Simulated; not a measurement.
Input:

Input:
```yaml
crystal:
  periodic: [false, false, false]
  atoms:
    - {symbol: F, position_ang: [0.03923562, 1.10057360, -0.27954166]}
    - {symbol: O, position_ang: [-0.01962367, 0.00815420, 0.59730772]}
    - {symbol: F, position_ang: [-0.02179237, -1.10782178, -0.25139853]}
basis:
  gaussian:
    orbitals: 6-31G*
hamiltonian:
  xc: {name: PBE0}
```

Problem. Which total energy does the run end on?

Solution. -274.38652 Eh (PBE0/6-31G*).
